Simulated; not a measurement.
Two isomers of C6H7N: A = `Cc1ccccn1`, B = `N#CC1C=CCC1`.

Gas-phase electronic energies from the program, PBE0-D4/def2-TZVP geometries. CCSD(T)/CBS is the MP2 limit (def2-TZVPP, def2-QZVPP) plus CCSD(T) − MP2 in def2-TZVPP, frozen cores. DFT in def2-TZVPP. B3LYP here is the variant with VWN-RPA as its local correlation; programs differ in this.

A:

```xyz
14

C    -0.2408   -0.5353    2.1355
C    -0.0103   -0.1934    0.6980
C    -1.0312    0.3062   -0.1060
C    -0.7636    0.6067   -1.4305
C     0.5159    0.3997   -1.9156
C     1.4680   -0.1015   -1.0406
N     1.2226   -0.3925    0.2296
H    -1.2713   -0.3446    2.4370
H    -0.0104   -1.5882    2.3127
H     0.4271    0.0493    2.7724
H    -2.0217    0.4559    0.3074
H    -1.5444    0.9969   -2.0740
H     0.7752    0.6189   -2.9441
H     2.4850   -0.2782   -1.3818
```

B:

```xyz
14

N    -1.7502   -1.6821   -1.9632
C    -1.4343   -1.0796   -1.0358
C    -1.0185   -0.3102    0.1346
C     0.0949   -1.0164    0.8762
C     1.2562   -0.3996    0.7072
C     1.1405    0.8141   -0.1635
C    -0.3743    1.0466   -0.2401
H    -1.9091   -0.1716    0.7555
H    -0.0684   -1.9384    1.4189
H     2.1989   -0.7461    1.1139
H     1.5771    0.6144   -1.1492
H     1.6696    1.6802    0.2417
H    -0.7106    1.4112   -1.2100
H    -0.6718    1.7775    0.5139
```

Question: Which is lower in electronic energy at CCSD(T)/CBS, and by how much? (Estimate.)

Answer: Computed: A, by 74.5 kJ/mol.

Question: Give E(B) − E(A) in kJ/mol with B3LYP-D4, CCSD/def2-TZVPP, B3LYP, BLYP-D4, HF/def2-TZVPP, CCSD(T)/def2-SVP, LDA (SPW92). (Best estimate.)

Answer: the program gave: B3LYP-D4 104.3, CCSD/def2-TZVPP 59.5, B3LYP 101.8, BLYP-D4 106.2, HF/def2-TZVPP 68.9, CCSD(T)/def2-SVP 69.0, LDA (SPW92) 127.3. None reverses the order clearly.

Question: Does the order hold for the free energy at 298.15 K (harmonic terms from PBE0-D4)? (Estimate.)

Answer: the program gave: Yes: G(B) − G(A) = +73.3 kJ/mol.

Largest T1 diagnostic: 0.012.

From BLYP to BHLYP (50 % exact exchange), in def2-TZVPP and without D4, E(B) − E(A) moves by −5.8 kJ/mol. Leaving LDA and LC-ωPBE aside and taking each functional with its dispersion term where it has one, the values, not all of them listed here, spread over 28.9 kJ/mol, from ωB97X-V to r2SCAN-D4. LDA lies +21.8 kJ/mol from PBE without D4.

Wall times of runs on species here (14 atoms): BLYP-D4/def2-TZVPP single point (2 runs), 3.6 to 4 s each; LC-wPBE/def2-TZVPP single point (2 runs), 4.6 to 4.9 s each; CCSD(T)/def2-SVP single point (2 runs), 4 to 6 s each; MP2/def2-QZVPP single point (2 runs), 5.5 to 7.5 s each; CCSD(T)/def2-TZVPP single point (2 runs), 12 to 46 s each; PBE0-D4/def2-TZVP relaxation (2 runs), 41 s to 3.8 min each. They ran on one NVIDIA H100 GPU, with 2 threads of AMD EPYC 7R13. The hosts and some GPUs were shared, so the times are rough. The program was a development build.
